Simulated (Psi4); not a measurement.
# CH7AlSi (SMILES [CH3][AlH][SiH3]) at DSD-PBEP86/cc-pVDZ (density fitting for correlation)

What is the energy change on altering one bond length of CH7AlSi at DSD-PBEP86/cc-pVDZ (density fitting for correlation)? 

Program for the calculation: Psi4 1.11.

2 further runs of the same task are left out: 2 set aside as unsound or not needed. Runs told in other sessions of the task aren't counted.

## (1) The structure to begin with

The species is CH7AlSi (10 atoms), meant as a singlet with charge 0. As SMILES, `[CH3][AlH][SiH3]`. The shape is that of a PBE0-D4/def2-TZVP optimisation.

Bond lengths: C1–Al2 1.953 Å, Al2–Si3 2.461 Å, C1–H4 1.096 Å, C1–H5 1.092 Å, C1–H6 1.096 Å, Al2–H7 1.593 Å, Si3–H8 1.494 Å, Si3–H9 1.494 Å, Si3–H10 1.490 Å. Some angles: C1–Al2–Si3 120.6°, C1–Al2–H7 118.9°, Si3–Al2–H7 120.4°, Al2–C1–H4 110.5°, Al2–C1–H5 113.7°, Al2–C1–H6 110.2°, Al2–Si3–H8 110.9°, Al2–Si3–H9 110.7°, Al2–Si3–H10 114.1°, H4–C1–H5 108.0°.

## (2) The energy at DSD-PBEP86/cc-pVDZ (density fitting for correlation)

run.py reads:

```python
import psi4

psi4.set_memory('2200 MB')
psi4.set_num_threads(1)
psi4.set_output_file('run.log', False)

geom = psi4.geometry("""
0 1
C
Al 1 1.952969
Si 2 2.461058 1 120.62121
H 1 1.09562 2 110.45658 3 -123.21111
H 1 1.091829 4 108.03769 2 -124.98245
H 1 1.095844 5 107.92987 4 114.42292
H 2 1.592747 1 118.94698 5 178.70084
H 3 1.493681 2 110.93412 7 -121.81422
H 3 1.493828 8 106.27616 2 120.42919
H 3 1.490334 8 107.20481 9 114.36293
units angstrom
symmetry c1
no_reorient
no_com
""")

options = {'basis': 'cc-pVDZ', 'puream': True, 'e_convergence': 1e-09, 'd_convergence': 1e-08, 'scf_type': 'pk', 'dft_radial_points': 99, 'dft_spherical_points': 590, 'num_frozen_docc': 11}
psi4.set_options(options)

energy_value, wavefunction = psi4.energy("dsd-pbep86", return_wfn=True)
print(f'total energy {energy_value:.8f} hartree = {energy_value * 27.211386:.5f} eV')
```

Launch:

```bash
python run.py
```

run.log:

```text
ni,

    h
    h
    h

    -----------------------------------------------------------------------

    Memory:     2.0 GiB
    Threads:    1
                ecpint, einsums, f̶o̶r̶t̶e̶, gauxc, gcp, g̶d̶m̶a̶, geometric, g̶p̶u̶_̶d̶f̶c̶c̶,
                i̶n̶t̶e̶g̶r̶a̶t̶o̶r̶x̶x̶, i̶p̶i̶, libefp, m̶d̶i̶, m̶p̶2̶d̶, m̶r̶c̶c̶, ooo,
                o̶p̶e̶n̶f̶e̶r̶m̶i̶o̶n̶p̶s̶i̶4̶, pcmsolver, p̶s̶i̶4̶f̶o̶c̶k̶c̶i̶, p̶s̶i̶x̶a̶s̶,
                p̶y̶e̶i̶n̶s̶u̶m̶s̶, r̶e̶s̶p̶, s̶i̶m̶i̶n̶t̶, s̶n̶s̶m̶p̶2̶,
                v̶2̶r̶d̶m̶_̶c̶a̶s̶s̶c̶f̶

   => Loading Basis Set <=

    Name: CC-PVDZ
    Role: ORBITAL
    Keyword: BASIS

         ---------------------------------------------------------
                                   SCF
                              RKS Reference
                        1 Threads,   2098 MiB Core
         ---------------------------------------------------------

  ==> Geometry <==

    Molecular point group: c1
    Full point group: C1

    Geometry (in Angstrom), charge = 0, multiplicity = 1:

       Center              X                  Y                   Z               Mass
    ------------   -----------------  -----------------  -----------------  -----------------
         C            0.000237636699     0.887244959330    -2.086373842378    12.000000000000
         AL           0.000237636699     0.887244959330    -0.133404842378    26.981538530000
         SI           0.000237636699    -1.230627187333     1.120159695151    27.976926534650
         H            0.859090007104     1.449500082728    -2.469290238559     1.007825032230
         H            0.027071255565    -0.111852603525    -2.525890147008     1.007825032230
         H           -0.892453955071     1.398222978430    -2.464364924700     1.007825032230
         H           -0.005583785532     2.280994674149     0.637484805689     1.007825032230
         H            1.188835304377    -2.061932708598     0.763439013849     1.007825032230
         H           -1.201351771794    -2.048724595051     0.776035272208     1.007825032230
         H            0.008604700239    -1.061995937275     2.600899012285     1.007825032230

  Running in c1 symmetry.

  Rotational constants: A =      0.53044  B =      0.09159  C =      0.08144 [cm^-1]
  Rotational constants: A =  15902.23874  B =   2745.71498  C =   2441.57683 [MHz]
  Nuclear repulsion =  127.815672045341344

  Charge       = 0
  Multiplicity = 1
  Electrons    = 40
  Nalpha       = 20
  Nbeta        = 20

  ==> Algorithm <==

  SCF Algorithm Type is PK.
  DIIS enabled.
  MOM disabled.
  Fractional occupation disabled.
  Guess Type is SAD.
  Energy threshold   = 1.00e-09
  Density threshold  = 1.00e-08
  Integral threshold = 1.00e-12

  ==> Primary Basis <==

  Basis Set: CC-PVDZ
    Blend: CC-PVDZ
    Number of shells: 43
    Number of basis functions: 85
    Number of Cartesian functions: 88
    Spherical Harmonics?: true
    Max angular momentum: 2

  ==> DFT Potential <==

   => LibXC <=

    Version 7.1.2

   => Composite Functional: DSD-PBEP86 <=

    DSD-PBEP86 SCS Double Hybrid XC Functional (not dispersion corrected)

    Deriv               =              1
    GGA                 =           TRUE
    Meta                =          FALSE

    Exchange Hybrid     =           TRUE
    MP2 Hybrid          =           TRUE

   => Exchange Functionals <=

    0.2800     XC_GGA_X_PBE

   => Exact (HF) Exchange <=

    0.7200               HF

   => Correlation Functionals <=

    0.4400     XC_GGA_C_P86

   => MP2 Correlation <=

    MP2 SCS Hybrid      =           TRUE
    MP2 OS Alpha        =       0.510000
    MP2 SS Alpha        =       0.360000

   => LibXC Density Thresholds  <==

    XC_GGA_C_P86:  1.00E-15
    XC_GGA_X_PBE:  1.00E-15

   => Molecular Quadrature <=

    Radial Scheme          =       TREUTLER
    Pruning Scheme         =           NONE
    Nuclear Scheme         =       TREUTLER

    Blocking Scheme        =         OCTREE
    BS radius alpha        =              1
    Pruning alpha          =              1
    Radial Points          =             99
    Spherical Points       =            590
    Total Points           =         555283
    Total Blocks           =           3948
    Max Points             =            256
    Max Functions          =             85
    Weights Tolerance      =       1.00E-15

  ==> Integral Setup <==

  Using in-core PK algorithm.
   Calculation information:
      Number of atoms:                  10
      Number of AO shells:              43
      Number of primitives:            157
      Number of atomic orbitals:        88
      Number of basis functions:        85

      Integral cutoff                 1.00e-12
      Number of threads:                 1

  Performing in-core PK
  Using 13362680 doubles for integral storage.
  We computed 415282 shell quartets total.
  Whereas there are 447931 unique shell quartets.

  ==> DiskJK: Disk-Based J/K Matrices <==

    J tasked:                  Yes
    K tasked:                  Yes
    wK tasked:                  No
    Memory [MiB]:              440
    Schwarz Cutoff:          1E-12

  Cached 100.0% of DFT collocation blocks in 1.106 [GiB].

  Minimum eigenvalue in the overlap matrix is 9.6436666440E-03.
  Reciprocal condition number of the overlap matrix is 1.8676275751E-03.
    Using symmetric orthogonalization.

  ==> Pre-Iterations <==

  SCF Guess: Superposition of Atomic Densities via on-the-fly atomic UHF (no occupation information).

   -------------------------
    Irrep   Nso     Nmo
   -------------------------
     A         85      85
   -------------------------
    Total      85      85
   -------------------------

  ==> Iterations <==

                        Total Energy        Delta E     RMS |[F,P]|

   @RKS iter SAD:  -572.48756056622324   -5.72488e+02   0.00000e+00
   @RKS iter   1:  -573.24454498141415   -7.56984e-01   5.25999e-03 ADIIS/DIIS
   @RKS iter   2:  -573.31904503865849   -7.45001e-02   3.32531e-03 ADIIS/DIIS
   @RKS iter   3:  -573.36335151105425   -4.43065e-02   2.83139e-04 ADIIS/DIIS
   @RKS iter   4:  -573.36399194491855   -6.40434e-04   7.25969e-05 DIIS
   @RKS iter   5:  -573.36403863558644   -4.66907e-05   1.21210e-05 DIIS
   @RKS iter   6:  -573.36404020808436   -1.57250e-06   1.64879e-06 DIIS
   @RKS iter   7:  -573.36404024258911   -3.45048e-08   3.99841e-07 DIIS
   @RKS iter   8:  -573.36404024424883   -1.65971e-09   7.31928e-08 DIIS
   @RKS iter   9:  -573.36404024432420   -7.53744e-11   1.32198e-08 DIIS
   @RKS iter  10:  -573.36404024432647   -2.27374e-12   3.07849e-09 DIIS
  Energy and wave function converged.

  ==> Post-Iterations <==

   Electrons on quadrature grid:
      Ntotal   =   39.9999994804 ; deviation = -5.196e-07

    Orbital Energies [Eh]
    ---------------------

    Doubly Occupied:

       1A    -67.830080     2A    -57.619816     3A    -10.836826
       4A     -5.819709     5A     -4.630012     6A     -4.009514
       7A     -4.009421     8A     -4.008818     9A     -3.025867
      10A     -3.021214    11A     -3.020805    12A     -0.845293
      13A     -0.651333    14A     -0.500474    15A     -0.494434
      16A     -0.485858    17A     -0.428232    18A     -0.427363
      19A     -0.373252    20A     -0.329371

    Virtual:

      21A     -0.001878    22A      0.083025    23A      0.095379
      24A      0.127768    25A      0.138521    26A      0.157501
      27A      0.184313    28A      0.203756    29A      0.211456
      30A      0.212663    31A      0.280305    32A      0.294272
      33A      0.322693    34A      0.330490    35A      0.344527
      36A      0.366684    37A      0.382098    38A      0.390955
      39A      0.410095    40A      0.462651    41A      0.520598
      42A      0.561813    43A      0.568224    44A      0.579479
      45A      0.581185    46A      0.596754    47A      0.620691
      48A      0.662453    49A      0.693085    50A      0.703761
      51A      0.795119    52A      0.806347    53A      0.819037
      54A      0.883324    55A      0.951548    56A      0.991020
      57A      1.048548    58A      1.058678    59A      1.222023
      60A      1.258448    61A      1.280285    62A      1.403320
      63A      1.528583    64A      1.547471    65A      1.591113
      66A      1.595580    67A      1.667950    68A      1.709663
      69A      1.718749    70A      1.789918    71A      1.816972
      72A      1.826426    73A      1.848770    74A      1.883352
      75A      1.928617    76A      2.003094    77A      2.061550
      78A      2.150927    79A      2.161244    80A      2.179884
      81A      2.291356    82A      2.306223    83A      2.639105
      84A      2.670530    85A      2.681932

    Final Occupation by Irrep:
              A
    DOCC [    20 ]
    NA   [    20 ]
    NB   [    20 ]

  @RKS Final Energy:  -573.36404024432647

   => Energetics <=

    Nuclear Repulsion Energy =            127.8156720453413442
    One-Electron Energy =               -1048.0112416645447411
    Two-Electron Energy =                 360.3525490828060356
    DFT Exchange-Correlation Energy =     -13.5210197079290673
    Empirical Dispersion Energy =           0.0000000000000000
    VV10 Nonlocal Energy =                  0.0000000000000000
    Total Energy =                       -573.3640402443264747

Computation Completed

Properties will be evaluated at   0.000000,   0.000000,   0.000000 [a0]

Properties computed using the SCF density matrix

 Multipole Moments:

 ------------------------------------------------------------------------------------
     Multipole            Electronic (a.u.)      Nuclear  (a.u.)        Total (a.u.)
 ------------------------------------------------------------------------------------

 L = 1.  Multiply by 2.5417464519 to convert [e a0] to [Debye]
 Dipole X            :          0.0176179           -0.0150162            0.0026017
 Dipole Y            :          1.2069032           -0.9957241            0.2111791
 Dipole Z            :          1.9840467           -2.3658568           -0.3818101
 Magnitude           :                                                    0.4363282

 ------------------------------------------------------------------------------------

	total time  =         14 seconds =       0.23 minutes

   => Loading Basis Set <=

    Name: (CC-PVDZ AUX)
    Role: RIFIT
    Keyword: DF_BASIS_MP2

	 --------------------------------------------------------
	                          DF-MP2
	      2nd-Order Density-Fitted Moller-Plesset Theory
	              RMP2 Wavefunction,   1 Threads

	 --------------------------------------------------------

   => Auxiliary Basis Set <=

  Basis Set: (CC-PVDZ AUX)
    Blend: CC-PVDZ-RI
    Number of shells: 108
    Number of basis functions: 306
    Number of Cartesian functions: 351
    Spherical Harmonics?: true
    Max angular momentum: 3

	 --------------------------------------------------------
	                 NBF =    85, NAUX =   306
	 --------------------------------------------------------
	   CLASS    FOCC     OCC    AOCC    AVIR     VIR    FVIR
	   PAIRS      11      20       9      65      65       0
	 --------------------------------------------------------

	-----------------------------------------------------------
	 ==================> DF-MP2 Energies <====================
	-----------------------------------------------------------
	 Reference Energy          =    -573.3640402443264747 [Eh]
	 Singles Energy            =      -0.0000000000000000 [Eh]
	 Same-Spin Energy          =      -0.0641058544566165 [Eh]
	 Opposite-Spin Energy      =      -0.2961129123952850 [Eh]
	 Correlation Energy        =      -0.3602187668519015 [Eh]
	 Total Energy              =    -573.7242590111783329 [Eh]
	-----------------------------------------------------------
	 ================> DF-SCS-MP2 Energies <==================
	-----------------------------------------------------------
	 SCS Same-Spin Scale       =       0.3600000000000000 [-]
	 SCS Opposite-Spin Scale   =       0.5100000000000000 [-]
	 SCS Same-Spin Energy      =      -0.0230781076043819 [Eh]
	 SCS Opposite-Spin Energy  =      -0.1510175853215953 [Eh]
	 SCS Correlation Energy    =      -0.3767041130265475 [Eh]
	 SCS Total Energy          =    -573.7407443573530372 [Eh]
	-----------------------------------------------------------

    DSD-PBEP86 Energy Summary
    -------------------------
    DFT Reference Energy                  =  -573.3640402443264747
    Scaled MP2 Correlation                =    -0.1740956929259773
    @Final double-hybrid DFT total energy =  -573.5381359372524912

	total time  =          0 seconds =       0.00 minutes
```

Standard output:

```text
total energy -573.53813594 hartree = -15606.76760 eV
```

Run time: 15 s. Hardware: 1 thread of Intel Xeon 6975P-C (Granite Rapids), shared host; peak memory 1.6 GiB.

(Continued in part 2 of 2.)
